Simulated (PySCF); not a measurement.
Calibrating a computed gas-phase acidity (ΔG)

These are calculated values, ωB97X-D3(BJ)/ma-def2-TZVP in PySCF (grid level 2) at geometries from PBE0-D3(BJ)/ma-def2-SVP. The prefix ma- adds one diffuse s and one diffuse p function on all atoms but H. Zero-point and thermal terms (298.15 K, 1 bar) come from unscaled PBE0-D3(BJ)/ma-def2-SVP harmonic frequencies, with soft modes damped to free rotors in the entropy.

```
                                           molecule  computed / kJ/mol  measured / kJ/mol
cyclopropanecarboxylic acid, `O=C(O)C1CC1` (C4H6O2)               1417               1418
                propionic acid, `CCC(=O)O` (C3H6O2)               1425               1424
                                `C#CC(C)=O` (C4H4O)               1483                  ?
                                 `O=C1CCC1` (C4H6O)               1520               1502
                                   `COCCO` (C3H8O2)               1553               1535
                           furan, `c1ccoc1` (C4H4O)               1613               1596
                     methoxyethene, `C=COC` (C3H6O)               1653               1690
```

Question: Fit a straight line to the complete rows and predict the measured value of 3-butyn-2-one, `C#CC(C)=O` (C4H4O).

Answer: measured = -98.2 + 1.062·computed (6 points, rms 19 kJ/mol, correlation 0.981). At 1483 this gives 1477 kJ/mol; the measured value is 1474 kJ/mol, so the fit is off by 3.

Measured values: NIST Chemistry WebBook, evaluated or the median of agreeing entries.

methoxyethene: the gap is larger than usual, and may come from another state, site, conformer or species, from the functional or basis, or from an outlying measurement.

(3-butyn-2-one) Run with `OMP_NUM_THREADS=1 python redox_run.py task.json out` on 1 thread of Arm Neoverse V1, a shared host. Structures, frequencies and single points: 6 min of wall time.
